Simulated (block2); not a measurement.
# SiH2Cl− (SMILES [SiH2-]Cl) at DMRG/STO-6G, part 2 of 2

block2 0.5.4. Earlier steps stand in the parts before.

## 3. The triplet: the energy at DMRG/STO-6G

File job.py:

```python
import numpy as np
from pyscf import cc, dft, gto, mcscf, mp, scf
from pyblock2._pyscf.ao2mo import integrals as itg
from pyblock2.driver.core import DMRGDriver, SymmetryTypes
from scipy.stats import linregress

mol = gto.M(atom="""
Si    -0.487890     0.431230     0.253920
Cl     1.672110    -0.122480     0.774530
H     -0.971070    -0.977580     0.165380
H     -0.213160     0.668840    -1.193830
""", basis="sto-6g", charge=-1, spin=2, verbose=3)
print("basis functions         : %d" % (mol.nao))
mf = scf.ROHF(mol)
mf.conv_tol = 1e-10
mf.max_cycle = 200
mf.kernel()
if not mf.converged:
    mf = mf.newton().run(mf.mo_coeff, mf.mo_occ)
print("reference energy        : %.10f" % (mf.e_tot))
# MP2, CCSD and CCSD(T) with the same frozen core
ref = scf.UHF(mol).run(mf.make_rdm1(), conv_tol=1e-10)
pt = mp.MP2(ref, frozen=10).run()
mycc = cc.CCSD(ref, frozen=10)
mycc.max_cycle = 150
mycc.kernel()
print(f"MP2 total energy        : {pt.e_tot:.10f}")
if mycc.converged:
    print("E(CCSD)                 : %.10f" % (mycc.e_tot))
    print("E(CCSD(T))              : %.10f" % (mycc.e_tot + mycc.ccsd_t()))
# a few density functionals on the same geometry and basis
ks = dft.UKS(mol, xc="wb97x").set(conv_tol=1e-9, verbose=3).run(mf.make_rdm1())
if ks.converged:
    print(f"E(wB97X)                : {ks.e_tot:.8f}")
ks = dft.UKS(mol, xc="m06l").set(conv_tol=1e-9, verbose=3).run(mf.make_rdm1())
if ks.converged:
    print(f"E(M06-L)                : {ks.e_tot:.8f}")
ks = dft.UKS(mol, xc="camb3lyp").set(conv_tol=1e-9, verbose=3).run(mf.make_rdm1())
if ks.converged:
    print("E(CAM-B3LYP)            : %.8f" % (ks.e_tot))
ks = dft.UKS(mol, xc="r2scan").set(conv_tol=1e-9, verbose=3).run(mf.make_rdm1())
if ks.converged:
    print("E(r2SCAN)               : %.8f" % (ks.e_tot))
# CCSD natural orbitals
occ_no, mo = mcscf.addons.make_natural_orbitals(cc.CCSD(mf.to_uhf(), frozen=10).run())
mf.mo_coeff = mo
ncas, n_elec, spin, ecore, h1e, g2e, orb_sym = itg.get_rhf_integrals(mf, ncore=10, ncas=10, pg_symm=False, g2e_symm=1)
dmrg = DMRGDriver(scratch="./tmp", symm_type=SymmetryTypes.SU2, stack_mem=1500 << 20, n_threads=1)
# orbital ordering
idx = dmrg.orbital_reordering(h1e, g2e, method="fiedler")
print("orbital order:", idx.tolist())
h1e = h1e[np.ix_(idx, idx)]
g2e = g2e[np.ix_(idx, idx, idx, idx)]
orb_sym = np.array(orb_sym)[idx]
dmrg.initialize_system(n_sites=ncas, n_elec=n_elec, spin=spin, orb_sym=orb_sym)
mpo = dmrg.get_qc_mpo(h1e=h1e, g2e=g2e, ecore=ecore, iprint=1)
occs = np.array([1.9] * 6 + [1.0] * 2 + [0.1] * 2)[idx]
psi = dmrg.get_random_mps(tag="GS", bond_dim=75, nroots=1, occs=occs)
bond_dims = [75] * 4 + [100] * 2
noises = [0.0001] * 4 + [1e-05] * 2 + [0]
thrds = [1e-09] * 6
e = dmrg.dmrg(mpo, psi, n_sweeps=12, tol=1e-07, bond_dims=bond_dims, noises=noises, thrds=thrds, iprint=2)
ms, dws, es = dmrg.get_dmrg_results()
print("discarded weight        : %.3e" % (dws[-1]))
print("total energy            : %.10f" % (e))
dm1 = dmrg.get_1pdm(psi)
print("NOONs                   :", np.round(np.linalg.eigvalsh(dm1)[::-1], 5).tolist())
c_act = mf.mo_coeff[:, 10:20][:, idx]
dm_ao = c_act @ dm1 @ c_act.T + 2 * mf.mo_coeff[:, :10] @ mf.mo_coeff[:, :10].T
print("dipole moment (debye)   :", np.round(scf.hf.dip_moment(mol, dm_ao, verbose=0), 4).tolist())
print("largest bipartite entropy: %.4f" % (max(dmrg.get_bipartite_entanglement(psi))))
csf, coef = dmrg.get_csf_coefficients(psi, cutoff=0.1, iprint=1)
print(f"c0^2                    : {np.max(np.abs(coef)) ** 2:.4f}")
# extrapolation to zero discarded weight
psi = dmrg.adjust_mps(psi, dot=2)[0]
back = [90, 75, 60, 45]
dmrg.dmrg(mpo, psi, n_sweeps=4 * len(back), tol=0, bond_dims=[m for m in back for _ in range(4)], noises=[0] * (4 * len(back)), thrds=[1e-9] * (4 * len(back)), iprint=1)
ms, dws, es = dmrg.get_dmrg_results()
ms, dws, es = ms[3::4], dws[3::4], np.array(es)[3::4, 0]
fit = linregress(dws, es)
print("bond dimensions         :", np.round(ms, 1).tolist())
print("discarded weights       :", np.round(dws, 12).tolist())
print("energies at each M      :", np.round(es, 9).tolist())
print(f"extrapolated energy     : {fit.intercept:.8f}")
print("error estimate          : %.3e" % (abs(fit.intercept - es.min()) / 5))
# FCI check
ci = mcscf.CASCI(mf, 10, (8, 6))
ci.fix_spin_(ss=2)
ci.fcisolver.conv_tol = 1e-10
ci.fcisolver.max_cycle = 200
ci.kernel()
print("E(FCI)                  : %.10f" % (ci.e_tot))
```

The run is started by

```sh
$ python job.py
```

What it wrote:

```text
basis functions         : 20
converged SCF energy = -746.766640817566
reference energy        : -746.7666408176
converged SCF energy = -746.767436856733  <S^2> = 2.0043716  2S+1 = 3.002913
E(UMP2) = -746.791833337273  E_corr = -0.0243964805399076
E(SCS-UMP2) = -746.795952963531  E_corr = -0.0285161067984542
E(UCCSD) = -746.8053975242474  E_corr = -0.03796066751442698
MP2 total energy        : -746.7918333373
E(CCSD)                 : -746.8053975242
UCCSD(T) correction = -0.00023866036274877
E(CCSD(T))              : -746.8056361846
converged SCF energy = -747.986493978637  <S^2> = 2.0015681  2S+1 = 3.0010452
E(wB97X)                : -747.98649398

WARN: HOMO 0.387843268126677 >= LUMO 0.239656076207051

WARN: HOMO 0.409473270411952 >= LUMO 0.254813053090765

WARN: HOMO 0.396648489460557 >= LUMO 0.240880646848116

WARN: HOMO 0.396800034910766 >= LUMO 0.240688086055447

WARN: HOMO 0.396628220668298 >= LUMO 0.24056008646163

WARN: HOMO 0.39665364597492 >= LUMO 0.240562656880794

WARN: HOMO 0.396645779393996 >= LUMO 0.240563491659341

WARN: HOMO 0.396645897640321 >= LUMO 0.240563485024638

WARN: HOMO 0.396645836533142 >= LUMO 0.240563511221978

converged SCF energy = -748.089484748102  <S^2> = 2.0018737  2S+1 = 3.0012489
E(M06-L)                : -748.08948475
converged SCF energy = -747.959763918504  <S^2> = 2.0006688  2S+1 = 3.0004458
E(CAM-B3LYP)            : -747.95976392

WARN: HOMO 0.383279819445604 >= LUMO 0.249193312208884

WARN: HOMO 0.401187571336441 >= LUMO 0.264953901291511

WARN: HOMO 0.391057450503278 >= LUMO 0.255347469043668

WARN: HOMO 0.3912087725223 >= LUMO 0.255335813219781

WARN: HOMO 0.391030395952839 >= LUMO 0.255361735725566

WARN: HOMO 0.391031746659566 >= LUMO 0.255396459534531

WARN: HOMO 0.391028503901628 >= LUMO 0.255394485380386

WARN: HOMO 0.391028724424805 >= LUMO 0.255394247426172

converged SCF energy = -747.968429295837  <S^2> = 2.002429  2S+1 = 3.0016189
E(r2SCAN)               : -747.96842930
E(UCCSD) = -746.8053857520392  E_corr = -0.03874493447347863
orbital order: [5, 4, 8, 9, 6, 7, 3, 0, 2, 1]
integral symmetrize error =  0.0
integral cutoff error =  0.0
mpo terms =       6117

Build MPO | Nsites =    10 | Nterms =       6117 | Algorithm = FastBIP | Cutoff = 1.00e-20
 Site =     0 /    10 .. Mmpo =    14 DW = 0.00e+00 NNZ =       14 SPT = 0.0000 Tmvc = 0.001 T = 0.002
 Site =     1 /    10 .. Mmpo =    42 DW = 0.00e+00 NNZ =      177 SPT = 0.6990 Tmvc = 0.001 T = 0.002
 Site =     2 /    10 .. Mmpo =    64 DW = 0.00e+00 NNZ =      348 SPT = 0.8705 Tmvc = 0.001 T = 0.002
 Site =     3 /    10 .. Mmpo =    94 DW = 0.00e+00 NNZ =      573 SPT = 0.9048 Tmvc = 0.001 T = 0.003
 Site =     4 /    10 .. Mmpo =   132 DW = 0.00e+00 NNZ =      801 SPT = 0.9354 Tmvc = 0.001 T = 0.003
 Site =     5 /    10 .. Mmpo =    94 DW = 0.00e+00 NNZ =     2805 SPT = 0.7739 Tmvc = 0.001 T = 0.004
 Site =     6 /    10 .. Mmpo =    64 DW = 0.00e+00 NNZ =      571 SPT = 0.9051 Tmvc = 0.000 T = 0.001
 Site =     7 /    10 .. Mmpo =    42 DW = 0.00e+00 NNZ =      348 SPT = 0.8705 Tmvc = 0.000 T = 0.001
 Site =     8 /    10 .. Mmpo =    14 DW = 0.00e+00 NNZ =      179 SPT = 0.6956 Tmvc = 0.000 T = 0.001
 Site =     9 /    10 .. Mmpo =     1 DW = 0.00e+00 NNZ =       14 SPT = 0.0000 Tmvc = 0.000 T = 0.000
Ttotal =      0.019 Tmvc-total = 0.004 MPO bond dimension =   132 MaxDW = 0.00e+00
NNZ =         5830 SIZE =        43428 SPT = 0.8658

Rank =     0 Ttotal =      0.020 MPO method = FastBipartite bond dimension =     132 NNZ =         5830 SIZE =        43428 SPT = 0.8658
Environment initialization | Nsites =    10 | Center =     0
 INIT-R <-- Site =    7 ..  Bmem =   200 B Rmem =   112 B T = 0.00
 INIT-R <-- Site =    6 ..  Bmem = 2.87 KB Rmem =   728 B T = 0.00
 INIT-R <-- Site =    5 ..  Bmem = 10.2 KB Rmem = 2.72 KB T = 0.00
 INIT-R <-- Site =    4 ..  Bmem = 40.0 KB Rmem = 7.68 KB T = 0.00
 INIT-R <-- Site =    3 ..  Bmem =  111 KB Rmem = 47.7 KB T = 0.01
 INIT-R <-- Site =    2 ..  Bmem =  375 KB Rmem =  106 KB T = 0.01
 INIT-R <-- Site =    1 ..  Bmem =  845 KB Rmem =  119 KB T = 0.01
 INIT-R <-- Site =    0 ..  Bmem =  920 KB Rmem = 89.7 KB T = 0.00
Time init sweep =        0.028 | MaxBmem =  920 KB | MaxRmem = 89.7 KB
 | Tread = 0.000 | Twrite = 0.002 | Tfpread = 0.000 | Tfpwrite = 0.001 | data = 374 KB | cpsd = 290 KB | Tasync = 0.000

[... 2 lines left out ...]
 --> Site =    1-   2 .. Mmps =   10 Ndav =  10 E =   -746.7710230516 Error = 0.00e+00 FLOPS = 1.07e+09 Tdav = 0.00 T = 0.01
[... 1 line left out ...]
 --> Site =    3-   4 .. Mmps =   75 Ndav =  10 E =   -746.7914145488 Error = 2.14e-08 FLOPS = 2.26e+09 Tdav = 0.01 T = 0.03
[... 1 line left out ...]
 --> Site =    5-   6 .. Mmps =   75 Ndav =   8 E =   -746.7925366226 Error = 3.91e-11 FLOPS = 1.85e+09 Tdav = 0.01 T = 0.09
[... 1 line left out ...]
 --> Site =    7-   8 .. Mmps =   71 Ndav =   5 E =   -746.7925990712 Error = 1.31e-20 FLOPS = 1.20e+09 Tdav = 0.00 T = 0.02
[... 10 lines left out ...]
 <-- Site =    8-   9 .. Mmps =    3 Ndav =   1 E =   -746.7926015132 Error = 0.00e+00 FLOPS = 4.22e+08 Tdav = 0.00 T = 0.00
[... 1 line left out ...]
 <-- Site =    6-   7 .. Mmps =   25 Ndav =   4 E =   -746.7926042603 Error = 0.00e+00 FLOPS = 1.78e+09 Tdav = 0.00 T = 0.02
[... 1 line left out ...]
 <-- Site =    4-   5 .. Mmps =   75 Ndav =   6 E =   -746.7926318091 Error = 5.67e-09 FLOPS = 3.25e+09 Tdav = 0.05 T = 0.14
[... 1 line left out ...]
 <-- Site =    2-   3 .. Mmps =   75 Ndav =   7 E =   -746.7931771975 Error = 3.95e-08 FLOPS = 2.22e+09 Tdav = 0.01 T = 0.04
[... 1 line left out ...]
 <-- Site =    0-   1 .. Mmps =   58 Ndav =   8 E =   -746.8048274533 Error = 5.68e-20 FLOPS = 7.52e+08 Tdav = 0.00 T = 0.01
[... 10 lines left out ...]
 --> Site =    1-   2 .. Mmps =   16 Ndav =   8 E =   -746.8056984645 Error = 0.00e+00 FLOPS = 1.44e+09 Tdav = 0.00 T = 0.02
[... 1 line left out ...]
 --> Site =    3-   4 .. Mmps =   75 Ndav =   7 E =   -746.8057384898 Error = 3.72e-07 FLOPS = 3.40e+09 Tdav = 0.04 T = 0.09
[... 1 line left out ...]
 --> Site =    5-   6 .. Mmps =   75 Ndav =   2 E =   -746.8057391975 Error = 2.71e-09 FLOPS = 2.69e+09 Tdav = 0.00 T = 0.10
[... 1 line left out ...]
 --> Site =    7-   8 .. Mmps =   75 Ndav =   1 E =   -746.8057391956 Error = 5.29e-19 FLOPS = 1.00e+09 Tdav = 0.00 T = 0.02
[... 10 lines left out ...]
 <-- Site =    8-   9 .. Mmps =    3 Ndav =   1 E =   -746.8057391956 Error = 0.00e+00 FLOPS = 4.91e+08 Tdav = 0.00 T = 0.00
[... 1 line left out ...]
 <-- Site =    6-   7 .. Mmps =   31 Ndav =   1 E =   -746.8057391956 Error = 0.00e+00 FLOPS = 1.58e+09 Tdav = 0.00 T = 0.02
[... 1 line left out ...]
 <-- Site =    4-   5 .. Mmps =   75 Ndav =   3 E =   -746.8057392714 Error = 1.43e-08 FLOPS = 3.26e+09 Tdav = 0.03 T = 0.13
[... 1 line left out ...]
 <-- Site =    2-   3 .. Mmps =   75 Ndav =   2 E =   -746.8057392737 Error = 7.90e-08 FLOPS = 2.23e+09 Tdav = 0.00 T = 0.04
[... 1 line left out ...]
 <-- Site =    0-   1 .. Mmps =   53 Ndav =   1 E =   -746.8057392630 Error = 5.20e-20 FLOPS = 4.59e+08 Tdav = 0.00 T = 0.01
[... 10 lines left out ...]
 --> Site =    1-   2 .. Mmps =   16 Ndav =   1 E =   -746.8057392630 Error = 0.00e+00 FLOPS = 1.17e+09 Tdav = 0.00 T = 0.02
[... 1 line left out ...]
 --> Site =    3-   4 .. Mmps =  100 Ndav =   4 E =   -746.8057397238 Error = 8.45e-09 FLOPS = 3.38e+09 Tdav = 0.02 T = 0.07
[... 1 line left out ...]
 --> Site =    5-   6 .. Mmps =  100 Ndav =   1 E =   -746.8057397402 Error = 1.16e-10 FLOPS = 2.67e+09 Tdav = 0.00 T = 0.14
[... 1 line left out ...]
 --> Site =    7-   8 .. Mmps =   95 Ndav =   1 E =   -746.8057397401 Error = 4.77e-20 FLOPS = 1.22e+09 Tdav = 0.00 T = 0.03
[... 10 lines left out ...]
 <-- Site =    8-   9 .. Mmps =    3 Ndav =   1 E =   -746.8057397401 Error = 0.00e+00 FLOPS = 5.50e+08 Tdav = 0.00 T = 0.00
[... 1 line left out ...]
 <-- Site =    6-   7 .. Mmps =   31 Ndav =   1 E =   -746.8057397401 Error = 0.00e+00 FLOPS = 1.96e+09 Tdav = 0.00 T = 0.03
 <-- Site =    5-   6 .. Mmps =  100 Ndav =   2 E =   -746.8057397404 Error = 2.21e-16 FLOPS = 3.00e+09 Tdav = 0.01 T = 0.13
 <-- Site =    4-   5 .. Mmps =  100 Ndav =   2 E =   -746.8057397462 Error = 7.18e-10 FLOPS = 3.34e+09 Tdav = 0.03 T = 0.20
 <-- Site =    3-   4 .. Mmps =  100 Ndav =   2 E =   -746.8057397564 Error = 6.86e-09 FLOPS = 3.25e+09 Tdav = 0.02 T = 0.09
 <-- Site =    2-   3 .. Mmps =  100 Ndav =   1 E =   -746.8057397478 Error = 1.99e-09 FLOPS = 2.45e+09 Tdav = 0.00 T = 0.05
 <-- Site =    1-   2 .. Mmps =  100 Ndav =   1 E =   -746.8057397477 Error = 1.05e-10 FLOPS = 1.38e+09 Tdav = 0.00 T = 0.03
 <-- Site =    0-   1 .. Mmps =   69 Ndav =   1 E =   -746.8057397477 Error = 5.08e-20 FLOPS = 6.25e+08 Tdav = 0.00 T = 0.02
[... 8 lines left out ...]
Sweep =    6 | Direction =  forward | Bond dimension =  100 | Noise =  0.00e+00 | Dav threshold =  1.00e-08
 --> Site =    0-   1 .. Mmps =    4 Ndav =   1 E =   -746.8057397477 Error = 0.00e+00 FLOPS = 6.13e+08 Tdav = 0.00 T = 0.00
 --> Site =    1-   2 .. Mmps =   16 Ndav =   1 E =   -746.8057397477 Error = 0.00e+00 FLOPS = 1.38e+09 Tdav = 0.00 T = 0.02
 --> Site =    2-   3 .. Mmps =   55 Ndav =   1 E =   -746.8057397477 Error = 0.00e+00 FLOPS = 2.38e+09 Tdav = 0.00 T = 0.04
 --> Site =    3-   4 .. Mmps =  100 Ndav =   2 E =   -746.8057397565 Error = 6.11e-10 FLOPS = 3.46e+09 Tdav = 0.02 T = 0.07
 --> Site =    4-   5 .. Mmps =  100 Ndav =   1 E =   -746.8057397544 Error = 6.57e-16 FLOPS = 3.31e+09 Tdav = 0.02 T = 0.18
 --> Site =    5-   6 .. Mmps =  100 Ndav =   1 E =   -746.8057397544 Error = 1.45e-18 FLOPS = 3.06e+09 Tdav = 0.01 T = 0.14
 --> Site =    6-   7 .. Mmps =   53 Ndav =   1 E =   -746.8057397544 Error = 9.89e-20 FLOPS = 2.16e+09 Tdav = 0.00 T = 0.04
 --> Site =    7-   8 .. Mmps =   20 Ndav =   1 E =   -746.8057397544 Error = 3.54e-20 FLOPS = 7.93e+08 Tdav = 0.00 T = 0.02
 --> Site =    8-   9 .. Mmps =    6 Ndav =   1 E =   -746.8057397544 Error = 2.82e-21 FLOPS = 5.86e+07 Tdav = 0.00 T = 0.01
Time elapsed =      3.137 | E =    -746.8057397565 | DE = -9.57e-11 | DW = 6.10565e-10
Time sweep =        0.520 | 134 MFLOP/SWP
 | Dmem = 1.40 MB (6%) | Imem = 82.5 KB (97%) | Hmem = 30.5 MB | Wmem = 46.5 KB | Pmem = 0 B
 | Tread = 0.009 | Twrite = 0.006 | Tfpread = 0.008 | Tfpwrite = 0.005 | Tmporead = 0.000
 | data = 3.55 MB | cpsd = 2.82 MB | Tasync = 0.000
 | Trot = 0.022 | Tctr = 0.000 | Tint = 0.000 | Tmid = 0.000 | Tdctr = 0.005 | Tdiag = 0.004 | Tinfo = 0.021
 | Teff = 0.404 | Tprt = 0.000 | Teig = 0.044 | Tblk = 0.469 | Tmve = 0.050 | Tdm = 0.000 | Tsplt = 0.006 | Tsvd = 0.000 | Torth = 0.000

discarded weight        : 6.106e-10
total energy            : -746.8057397565
NOONs                   : [1.99998, 1.99972, 1.99916, 1.9969, 1.97817, 1.96526, 1.00388, 1.00073, 0.02856, 0.02762]
dipole moment (debye)   : [-5.1133, 0.9782, -1.636]
largest bipartite entropy: 0.1912
mps center changed (temporarily)
DTRIE T =      0.001
Number of CSF =          1 (cutoff =       0.1)
Sum of weights of included CSF =    0.965647739904726

CSF          0 2200--2222  =    0.982673770843980
c0^2                    : 0.9656

Sweep =    0 | Direction = backward | Bond dimension =   90 | Noise =  0.00e+00 | Dav threshold =  1.00e-09
Time elapsed =      0.501 | E =    -746.8057397562 | DW = 4.61442e-09

Sweep =    1 | Direction =  forward | Bond dimension =   90 | Noise =  0.00e+00 | Dav threshold =  1.00e-09
Time elapsed =      0.992 | E =    -746.8057397552 | DE = 1.06e-09 | DW = 4.61873e-09

Sweep =    2 | Direction = backward | Bond dimension =   90 | Noise =  0.00e+00 | Dav threshold =  1.00e-09
Time elapsed =      1.462 | E =    -746.8057397552 | DE = 8.73e-12 | DW = 4.61911e-09

Sweep =    3 | Direction =  forward | Bond dimension =   90 | Noise =  0.00e+00 | Dav threshold =  1.00e-09
Time elapsed =      1.934 | E =    -746.8057397552 | DE = 2.84e-13 | DW = 4.61609e-09

Sweep =    4 | Direction = backward | Bond dimension =   75 | Noise =  0.00e+00 | Dav threshold =  1.00e-09
Time elapsed =      2.371 | E =    -746.8057397443 | DE = 1.09e-08 | DW = 1.01262e-07

Sweep =    5 | Direction =  forward | Bond dimension =   75 | Noise =  0.00e+00 | Dav threshold =  1.00e-09
Time elapsed =      2.814 | E =    -746.8057397363 | DE = 7.95e-09 | DW = 1.00771e-07

Sweep =    6 | Direction = backward | Bond dimension =   75 | Noise =  0.00e+00 | Dav threshold =  1.00e-09
Time elapsed =      3.200 | E =    -746.8057397348 | DE = 1.52e-09 | DW = 9.97859e-08

Sweep =    7 | Direction =  forward | Bond dimension =   75 | Noise =  0.00e+00 | Dav threshold =  1.00e-09
Time elapsed =      3.596 | E =    -746.8057397348 | DE = 1.25e-11 | DW = 9.98301e-08

Sweep =    8 | Direction = backward | Bond dimension =   60 | Noise =  0.00e+00 | Dav threshold =  1.00e-09
Time elapsed =      3.948 | E =    -746.8057396282 | DE = 1.07e-07 | DW = 6.40110e-07

Sweep =    9 | Direction =  forward | Bond dimension =   60 | Noise =  0.00e+00 | Dav threshold =  1.00e-09
Time elapsed =      4.280 | E =    -746.8057396282 | DE = 6.53e-12 | DW = 6.39369e-07

Sweep =   10 | Direction = backward | Bond dimension =   60 | Noise =  0.00e+00 | Dav threshold =  1.00e-09
Time elapsed =      4.594 | E =    -746.8057395626 | DE = 6.57e-08 | DW = 6.13491e-07

Sweep =   11 | Direction =  forward | Bond dimension =   60 | Noise =  0.00e+00 | Dav threshold =  1.00e-09
Time elapsed =      4.921 | E =    -746.8057395626 | DE = -3.63e-11 | DW = 6.13579e-07

Sweep =   12 | Direction = backward | Bond dimension =   45 | Noise =  0.00e+00 | Dav threshold =  1.00e-09
Time elapsed =      5.197 | E =    -746.8057391092 | DE = 4.53e-07 | DW = 2.85483e-06

Sweep =   13 | Direction =  forward | Bond dimension =   45 | Noise =  0.00e+00 | Dav threshold =  1.00e-09
Time elapsed =      5.460 | E =    -746.8057388633 | DE = 2.46e-07 | DW = 2.84073e-06

Sweep =   14 | Direction = backward | Bond dimension =   45 | Noise =  0.00e+00 | Dav threshold =  1.00e-09
Time elapsed =      5.709 | E =    -746.8057386446 | DE = 2.19e-07 | DW = 2.75926e-06

Sweep =   15 | Direction =  forward | Bond dimension =   45 | Noise =  0.00e+00 | Dav threshold =  1.00e-09
Time elapsed =      5.972 | E =    -746.8057386447 | DE = -7.59e-11 | DW = 2.75926e-06

bond dimensions         : [90, 75, 60, 45]
discarded weights       : [4.616e-09, 9.983e-08, 6.13579e-07, 2.759259e-06]
energies at each M      : [-746.805739755, -746.805739735, -746.805739563, -746.805738645]
extrapolated energy     : -746.80573978
error estimate          : 4.874e-09
CASCI E = -746.805739758497  E(CI) = -31.2428302849786  S^2 = 2.0000000
E(FCI)                  : -746.8057397585
```

It took 24 s on 1 thread of Arm Neoverse V1, shared host; peak memory 0.29 GiB.

## 4. Summary of results

What follows sums up all 2 parts.

At DMRG/STO-6G, 10 core orbitals frozen:

```
                                          quantity          value
                  run 1, DMRG/STO-6G: total energy  -746.98608 Eh
run 1, DMRG/STO-6G: T1 diagnostic of the CCSD step          0.006
                             triplet: total energy  -746.80574 Eh
  vertical energy of the triplet above the singlet       4.907 eV
```

In words: At this shape the triplet lies 4.91 eV (473 kJ/mol) above the singlet. For an anion a state so high probably lies above electron detachment. In a minimal basis such a difference can be off by several eV, whatever the method.
